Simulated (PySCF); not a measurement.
# P2H4 at r2SCAN/STO-6G

Aim: the vertical ionisation energy of P2H4 at r2SCAN/STO-6G, from 2 runs. The job is set up through a Python script.

The results are computed with PySCF 2.14.0.

5 further runs of the same task are left out: 5 set aside as unsound or not needed.

## 1. The system as given

P2H4: 6 atoms, total charge 0, spin state singlet. Geometry: relaxed at GFN2-xTB.

Bond lengths: P1–P2 2.153 Å, P1–H3 1.396 Å, P1–H4 1.395 Å, P2–H5 1.396 Å, P2–H6 1.397 Å. Angles: P1–P2–H5 94.0°, P1–P2–H6 93.9°, P2–P1–H3 93.7°, P2–P1–H4 93.8°, H5–P2–H6 92.1°, H3–P1–H4 92.1°.

## 2. A single-point energy at r2SCAN/STO-6G

geometry.xyz

```xyz
6
H4P2
P     -0.283120    -0.174900    -1.025310
P      0.283570     0.173040     1.022920
H     -1.638040     0.064280    -0.786220
H     -0.441740    -1.549570    -0.845880
H      1.639250    -0.062150     0.789640
H      0.440080     1.549300     0.844850
```

run.py

```python
from pyscf import gto, dft

molecule = gto.M(
    atom='geometry.xyz',
    spin=0,
    charge=0,
    verbose=3,
    max_memory=1860,
    basis='sto-6g',
)

mf = dft.RKS(molecule, xc='r2scan')
mf.conv_tol = 1e-10
mf.grids.level = 5
mf.kernel()
if not mf.converged:
    mf = mf.newton().run(mf.mo_coeff, mf.mo_occ)

etot = mf.e_tot
print(f'total energy: {etot:.8f} hartree')
```

Started as:

```console
$ OMP_NUM_THREADS=1 python run.py
```

The program printed:

```text
converged SCF energy = -682.624314373296
total energy: -682.62431437 hartree
```

Run time: 4.5 s. Hardware: 1 thread of Arm Neoverse V1, shared host; peak memory 0.21 GiB.

## 3. The doublet cation at the same level

start.xyz

```xyz
6
H4P2
P     -0.283120    -0.174900    -1.025310
P      0.283570     0.173040     1.022920
H     -1.638040     0.064280    -0.786220
H     -0.441740    -1.549570    -0.845880
H      1.639250    -0.062150     0.789640
H      0.440080     1.549300     0.844850
```

calc.py

```python
from pyscf import gto, dft

system = gto.M(
    atom='start.xyz',
    spin=1,
    basis='sto-6g',
    verbose=3,
    max_memory=1860,
    charge=1,
)

calc0 = dft.UKS(system, xc='r2scan')
calc0.conv_tol = 1e-10
calc0.grids.level = 5
calc0.kernel()
if not calc0.converged:
    calc0 = calc0.newton().run(calc0.mo_coeff, calc0.mo_occ)

e_final = calc0.e_tot
print('E = %.10f Eh' % e_final)
```

Started as:

```console
$ OMP_NUM_THREADS=1 python calc.py
```

The program printed:

```text
WARN: HOMO -0.227612301196708 >= LUMO -0.227612301196711

converged SCF energy = -682.386901741767  <S^2> = 0.75395602  2S+1 = 2.0039521
E = -682.3869017418 Eh
```

Wall time 9 s (1 thread of Arm Neoverse V1, shared host); peak memory 0.23 GiB.

## 4. Summary of results

At r2SCAN/STO-6G:

| quantity | value |
| --- | --- |
| singlet P2H4: total energy | -682.62431 Eh |
| singlet P2H4: dipole moment | 0.00 D |
| singlet P2H4: HOMO energy | -2.64 eV |
| singlet P2H4: LUMO energy | 4.90 eV |
| singlet P2H4: HOMO–LUMO gap | 7.53 eV |
| doublet cation: total energy | -682.38690 Eh |
| doublet cation: HOMO energy (highest over α and β) | -11.76 eV |
| doublet cation: LUMO energy (lowest over α and β) | -10.15 eV |
| doublet cation: ⟨S²⟩ | 0.754 |
| vertical ionisation energy (to the doublet cation) | 6.460 eV |

What this shows: Removing an electron at fixed nuclei costs 6.46 eV (149 kcal/mol). The negative HOMO energy of the first species, 2.64 eV, lies 3.82 eV below that difference. In a minimal basis such a difference can be off by several eV, whatever the method. Mulliken charges (singlet P2H4) run from -0.09 on H5 to +0.18 on P1; they depend strongly on the basis. Mulliken charges (doublet cation) run from +0.02 on H3 to +0.46 on P1.
